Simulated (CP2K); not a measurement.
# C2H3F2S− (SMILES FC(F)C[S-]), step by step, part 2 of 2

CP2K 2026.2. The steps go on from the part before.

**3. Molecular dynamics at AM1 (NVT dynamics, thermostat CSVR) (run 2)**

Contents of calc.inp:

```
&global
   project_name calc
   run_type MD
   print_level LOW
   seed 2770
&end global

&force_eval
   method QS
   &dft
      charge -1
      multiplicity 1
      &qs
         method AM1
         eps_default 1.0E-10
         &se
            &coulomb
               cutoff [angstrom] 50
               rc_range [angstrom] 0
            &end coulomb
            &exchange
               cutoff [angstrom] 50
               rc_range [angstrom] 0
            &end exchange
         &end se
      &end qs
      &poisson
         periodic NONE
         poisson_solver ANALYTIC
      &end poisson
      &scf
         scf_guess ATOMIC
         eps_scf 1.0E-07
         max_scf 100
         added_mos 4
         &diagonalization
            algorithm STANDARD
         &end diagonalization
         &mixing
            method DIRECT_P_MIXING
            alpha 0.4
         &end mixing
      &end scf
      &print
         &moments
            periodic F
            reference COM
            max_moment 1
         &end moments
         &mulliken OFF
         &end mulliken
         &hirshfeld OFF
         &end hirshfeld
      &end print
   &end dft
   &subsys
      &cell
         abc [angstrom] 12.9 12.3 13.1
         periodic NONE
      &end cell
      &coord
         F      6.040060     5.247298     8.099341
         C      6.742286     5.786537     7.034405
         F      7.896778     5.022841     7.075079
         C      5.988518     5.692720     5.686273
         S      5.785774     7.277159     5.022709
         H      6.987513     6.873262     7.244009
         H      6.578503     5.037350     5.000659
         H      5.003222     5.200226     5.869682
      &end coord
   &end subsys
&end force_eval

&motion
   &md
      ensemble NVT
      steps 50
      timestep 1
      temperature 300
      &thermostat
         type CSVR
         region GLOBAL
         &csvr
            timecon [fs] 50
         &end csvr
      &end thermostat
   &end md
   &print
      &trajectory
         &each
            md 1
         &end each
      &end trajectory
      &forces ON
         &each
            md 1
         &end each
      &end forces
      &restart OFF
      &end restart
      &restart_history OFF
      &end restart_history
   &end print
&end motion
```

Command:

```console
OMP_NUM_THREADS=1 cp2k.psmp -i calc.inp > calc.out 2>&1
```

Output:

```text
CP2K| version string:                                       CP2K version 2026.2
 CP2K| Input file name                                                  calc.inp

 GLOBAL| Basis set file name                                           BASIS_SET
 GLOBAL| Potential file name                                           POTENTIAL
 GLOBAL| Coordinate file name                                      __STD_INPUT__
 GLOBAL| Method name                                                        CP2K
 GLOBAL| Project name                                                       calc
 GLOBAL| Run type                                                             MD
 GLOBAL| FFT library                                                       FFTW3
 GLOBAL| Diagonalization library                                       ScaLAPACK
 GLOBAL| Global print level                                                  LOW
 GLOBAL| Total number of message passing processes                             1
 GLOBAL| Number of threads for this process                                    1
 GLOBAL| CPU model name                                 Intel(R) Xeon(R) 6975P-C

 GENERATE|  Preliminary Number of Bonds generated:                             0
 GENERATE|  Achieved consistency in connectivity generation.

                                   2008 - 2015

 SEMIEMPIRICAL|                             Coulomb Integral cutoff/taper values
 SEMIEMPIRICAL| Cutoff [a.u.]                                             94.486
 SEMIEMPIRICAL| Taper  [a.u.]                                             94.486
 SEMIEMPIRICAL| Range  [a.u.]                                              0.000

 SEMIEMPIRICAL|                            Exchange Integral cutoff/taper values
 SEMIEMPIRICAL| Cutoff [a.u.]                                             94.486
 SEMIEMPIRICAL| Taper  [a.u.]                                             94.486
 SEMIEMPIRICAL| Range  [a.u.]                                              0.000

 TOTAL NUMBERS AND MAXIMUM NUMBERS

  Total number of            - Atomic kinds:                                   4
                             - Atoms:                                          8
                             - Shell sets:                                    13
                             - Shells:                                        13
                             - Primitive Cartesian functions:                 78
                             - Cartesian basis functions:                     23
                             - Spherical basis functions:                     23

  Maximum angular momentum of the orbital basis functions:                     1

 SCF PARAMETERS         Density guess:                                    ATOMIC
                        --------------------------------------------------------
                        max_scf:                                             100
                        max_scf_history:                                       0
                        max_diis:                                              4
                        --------------------------------------------------------
                        eps_scf:                                        1.00E-07
                        eps_scf_history:                                0.00E+00
                        eps_diis:                                       1.00E-01
                        eps_eigval:                                     1.00E-05
                        --------------------------------------------------------
                        level_shift [a.u.]:                             0.000000
                        added MOs                                         4    0
                        --------------------------------------------------------
                        Mixing method:                           DIRECT_P_MIXING
                        --------------------------------------------------------
                        No outer SCF

 MD_PAR| Molecular dynamics protocol (MD input parameters)
 MD_PAR| Ensemble type                                                       NVT
 MD_PAR| Number of time steps                                                 50
 MD_PAR| Time step [fs]                                                 1.000000
 MD_PAR| Temperature [K]                                              300.000000
 MD_PAR| Temperature tolerance [K]                                      0.000000
 MD_PAR| Print MD information every                                    1 step(s)
 MD_PAR| File type   Print frequency [steps]                          File names
 MD_PAR| Coordinates          1                                   calc-pos-1.xyz
 MD_PAR| Velocities           1                                   calc-vel-1.xyz
 MD_PAR| Energies             1                                      calc-1.ener
 MD_PAR| Dump                20                                   calc-1.restart

 ROT| Rotational analysis information
 ROT| Principal axes and moments of inertia [a.u.]
 ROT|                           1                   2                   3
 ROT| Eigenvalues      3.81303357955E+05   1.57244763105E+06   1.77490363356E+06
 ROT|      x              0.347342040589     -0.866321339115     -0.358944068391
 ROT|      y             -0.576492012928      0.104626277111     -0.810376641549
 ROT|      z              0.739601558862      0.488406264836     -0.463086228038
 ROT| Number of rotovibrational vectors                                        6

[... 67 lines left out ...]
 SE_DIPOLE| Dipole type                                             non-periodic
[... 57 lines left out ...]
 SE_DIPOLE| Dipole type                                             non-periodic
[... 64 lines left out ...]
 SE_DIPOLE| Dipole type                                             non-periodic
[... 61 lines left out ...]
 SE_DIPOLE| Dipole type                                             non-periodic
[... 61 lines left out ...]
 SE_DIPOLE| Dipole type                                             non-periodic
[... 63 lines left out ...]
 SE_DIPOLE| Dipole type                                             non-periodic
[... 63 lines left out ...]
 SE_DIPOLE| Dipole type                                             non-periodic
[... 60 lines left out ...]
 SE_DIPOLE| Dipole type                                             non-periodic
[... 60 lines left out ...]
 SE_DIPOLE| Dipole type                                             non-periodic
[... 60 lines left out ...]
 SE_DIPOLE| Dipole type                                             non-periodic
[... 60 lines left out ...]
 SE_DIPOLE| Dipole type                                             non-periodic
[... 63 lines left out ...]
 SE_DIPOLE| Dipole type                                             non-periodic
[... 63 lines left out ...]
 SE_DIPOLE| Dipole type                                             non-periodic
[... 63 lines left out ...]
 SE_DIPOLE| Dipole type                                             non-periodic
[... 60 lines left out ...]
 SE_DIPOLE| Dipole type                                             non-periodic
[... 60 lines left out ...]
 SE_DIPOLE| Dipole type                                             non-periodic
[... 60 lines left out ...]
 SE_DIPOLE| Dipole type                                             non-periodic
[... 59 lines left out ...]
 SE_DIPOLE| Dipole type                                             non-periodic
[... 59 lines left out ...]
 SE_DIPOLE| Dipole type                                             non-periodic
[... 59 lines left out ...]
 SE_DIPOLE| Dipole type                                             non-periodic
[... 60 lines left out ...]
 SE_DIPOLE| Dipole type                                             non-periodic
[... 90 lines left out ...]
  *** SCF run converged in    13 steps ***
[... 60 lines left out ...]
  *** SCF run converged in    10 steps ***
[... 60 lines left out ...]
  *** SCF run converged in    10 steps ***
[... 63 lines left out ...]
  *** SCF run converged in    13 steps ***
[... 63 lines left out ...]
  *** SCF run converged in    13 steps ***
[... 63 lines left out ...]
  *** SCF run converged in    13 steps ***
[... 63 lines left out ...]
  *** SCF run converged in    13 steps ***
[... 60 lines left out ...]
  *** SCF run converged in    10 steps ***
[... 60 lines left out ...]
  *** SCF run converged in    10 steps ***
[... 60 lines left out ...]
  *** SCF run converged in    10 steps ***
[... 60 lines left out ...]
  *** SCF run converged in    10 steps ***
[... 60 lines left out ...]
  *** SCF run converged in    10 steps ***
[... 63 lines left out ...]
  *** SCF run converged in    13 steps ***
[... 64 lines left out ...]
  *** SCF run converged in    14 steps ***
[... 61 lines left out ...]
  *** SCF run converged in    11 steps ***
[... 61 lines left out ...]
  *** SCF run converged in    11 steps ***
[... 61 lines left out ...]
  *** SCF run converged in    11 steps ***
[... 61 lines left out ...]
  *** SCF run converged in    11 steps ***
[... 61 lines left out ...]
  *** SCF run converged in    11 steps ***
[... 61 lines left out ...]
  *** SCF run converged in    11 steps ***
[... 61 lines left out ...]
  *** SCF run converged in    11 steps ***
[... 6 lines left out ...]
  Total energy [eV]:                                        -1463.97661002224140

  Atomic reference energy [eV]:                              1458.25095153461962
  Heat of formation [kcal/mol]:                              -132.03683188417182

 SE_DIPOLE| Dipole type                                             non-periodic
 SE_DIPOLE| Moment [a.u.]          -1.23021174       1.63305906      -1.76381309
 SE_DIPOLE| Moment [Debye]         -3.12688605       4.15082171      -4.48316526
 SE_DIPOLE| Derivative [a.u.]      -0.00035650      -0.00014157      -0.00002659

 ENERGY| Total FORCE_EVAL ( QS ) energy [hartree]            -53.800152823521742

 MD| ***************************************************************************
 MD| Step number                                                              49
 MD| Time [fs]                                                         49.000000
 MD| Conserved quantity [hartree]                            -0.537973973300E+02
 MD| ---------------------------------------------------------------------------
 MD|                                          Instantaneous             Averages
 MD| CPU time per MD step [s]                      0.017603             0.020497
 MD| Energy drift per atom [K]           0.185364975841E+01   0.171725277122E+01
 MD| Potential energy [hartree]         -0.538001528235E+02  -0.538025811798E+02
 MD| Kinetic energy [hartree]            0.789230539244E-02   0.628881057748E-02
 MD| Temperature [K]                             276.909995           220.649661
 MD| ***************************************************************************
 MD| Estimated peak process memory after this step [MiB]                     190

 --------------------------
 MD STEP:           50 / 50
 --------------------------

 Extrapolation method: ASPC

 Number of electrons:                                                         32
 Number of occupied orbitals:                                                 16
 Number of molecular orbitals:                                                20

 Number of orbital functions:                                                 23
 Number of independent orbital functions:                                     23

 SCF WAVEFUNCTION OPTIMIZATION

  Step     Update method      Time    Convergence         Total energy    Change
  ------------------------------------------------------------------------------
     1 P_Mix/Diag. 0.40E+00    0.0     0.00274993       -53.7999243555 -5.38E+01
     2 P_Mix/Diag. 0.40E+00    0.0     0.00193860       -53.7999419273 -1.76E-05
     3 DIIS/Diag.  0.21E-03    0.0     0.00258989       -53.7999554953 -1.36E-05
     4 DIIS/Diag.  0.11E-03    0.0     0.00033626       -53.7999873857 -3.19E-05
     5 DIIS/Diag.  0.17E-03    0.0     0.00022525       -53.7999868531  5.33E-07
     6 DIIS/Diag.  0.13E-03    0.0     0.00076608       -53.7999872263 -3.73E-07
     7 DIIS/Diag.  0.26E-05    0.0     0.00000791       -53.7999877687 -5.42E-07
     8 DIIS/Diag.  0.56E-06    0.0     0.00000174       -53.7999877687 -9.62E-11
     9 DIIS/Diag.  0.23E-06    0.0     0.00000037       -53.7999877688 -4.75E-12
    10 DIIS/Diag.  0.16E-06    0.0     0.00000057       -53.7999877688 -3.69E-13
    11 DIIS/Diag.  0.41E-07    0.0     0.00000008       -53.7999877688 -2.56E-13

  *** SCF run converged in    11 steps ***

  Core-core repulsion energy [eV]:                           2343.75810706803895
  Core Hamiltonian energy [eV]:                             -2451.81074926545352
  Two-electron integral energy [eV]:                        -2711.83895291237650
  Electronic energy [eV]:                                   -3807.73022572164155

  Total energy [eV]:                                        -1463.97211865360282

  Atomic reference energy [eV]:                              1458.25095153461962
  Heat of formation [kcal/mol]:                              -131.93325845464690

 SE_DIPOLE| Dipole type                                             non-periodic
 SE_DIPOLE| Moment [a.u.]          -1.23550817       1.62171585      -1.76119082
 SE_DIPOLE| Moment [Debye]         -3.14034822       4.12199015      -4.47650013
 SE_DIPOLE| Derivative [a.u.]      -0.00037684      -0.00013315      -0.00002951

 ENERGY| Total FORCE_EVAL ( QS ) energy [hartree]            -53.799987768754150

 MD| ***************************************************************************
 MD| Step number                                                              50
 MD| Time [fs]                                                         50.000000
 MD| Conserved quantity [hartree]                            -0.537973935034E+02
 MD| ---------------------------------------------------------------------------
 MD|                                          Instantaneous             Averages
 MD| CPU time per MD step [s]                      0.017456             0.020436
 MD| Energy drift per atom [K]           0.200469510748E+01   0.172300161794E+01
 MD| Potential energy [hartree]         -0.537999877688E+02  -0.538025293115E+02
 MD| Kinetic energy [hartree]            0.721495236774E-02   0.630733341329E-02
 MD| Temperature [K]                             253.144338           221.299554
 MD| ***************************************************************************
 MD| Estimated peak process memory after this step [MiB]                     190

 MEMORY| Estimated peak process memory [MiB]                                 190

 -------------------------------------------------------------------------------
 -                                                                             -
 -                                T I M I N G                                  -
 -                                                                             -
 -------------------------------------------------------------------------------
 SUBROUTINE                       CALLS  ASD         SELF TIME        TOTAL TIME
                                MAXIMUM       AVERAGE  MAXIMUM  AVERAGE  MAXIMUM
 CP2K                                 1  1.0    0.003    0.003    1.033    1.033
 qs_mol_dyn_low                       1  2.0    0.004    0.004    1.026    1.026
 qs_forces                           51  4.0    0.004    0.004    0.909    0.909
 velocity_verlet                     50  3.0    0.007    0.007    0.895    0.895
 qs_energies                         51  5.0    0.002    0.002    0.840    0.840
 scf_env_do_scf                      51  6.0    0.001    0.001    0.745    0.745
 scf_env_do_scf_inner_loop          568  7.0    0.023    0.023    0.743    0.743
 qs_scf_new_mos                     568  8.0    0.004    0.004    0.541    0.541
 calculate_dm_sparse                618  9.0    0.002    0.002    0.335    0.335
 cp_dbcsr_plus_fm_fm_t              618 10.0    0.005    0.005    0.332    0.332
 dbcsr_multiply_generic             618 11.0    0.015    0.015    0.247    0.247
 rebuild_ks_matrix                  619  8.7    0.001    0.001    0.159    0.159
 build_se_fock_matrix               619  9.7    0.004    0.004    0.158    0.158
 make_m2s                          1236 12.0    0.009    0.009    0.138    0.138
 qs_ks_update_qs_env                568  8.0    0.002    0.002    0.137    0.137
 -------------------------------------------------------------------------------

 -------------------------------------------------------------------------------
```

Run time: 1.9 s. Hardware: 1 thread of Intel Xeon 6975P-C (Granite Rapids), shared host; peak memory 0.19 GiB.

Steps, from the record of the run:

| step | potential energy change (eV) | largest force (eV/Å) | temperature (K) |
| --- | --- | --- | --- |
| 0 | 0.0000 | 0.0150 | 300 |
| 3 | 0.0503 | 0.9245 | 207 |
| 6 | 0.1049 | 1.5815 | 123 |
| 9 | 0.1144 | 1.5991 | 146 |
| 12 | 0.0735 | 1.0953 | 188 |
| 15 | 0.0721 | 0.8420 | 166 |
| 18 | 0.1005 | 0.8492 | 133 |
| 21 | 0.1158 | 1.1348 | 120 |
| 24 | 0.1167 | 1.2545 | 181 |
| 27 | 0.0983 | 1.1716 | 226 |
| 30 | 0.1030 | 1.5672 | 213 |
| 33 | 0.0812 | 1.1538 | 262 |
| 36 | 0.0711 | 1.0888 | 310 |
| 39 | 0.0579 | 1.1781 | 332 |
| 42 | 0.0833 | 1.0138 | 294 |
| 45 | 0.1170 | 1.7338 | 332 |
| 48 | 0.1567 | 2.1965 | 286 |
| 50 | 0.1635 | 1.5572 | 253 |

**4. What came out**

What follows sums up all 2 parts.

| quantity | value |
| --- | --- |
| run 1, AM1: total energy at the end | -53.80599 Eh |
| run 1, AM1: heat of formation | -135.7 kcal/mol |
| run 2, AM1: potential energy of the last frame | -53.79999 Eh |

In words: The optimisation (run 1, AM1) took 32 steps. The run spans only 50 fs, so it is not equilibrated: the temperature averages 278 K over its second half, against 300 K at the start.
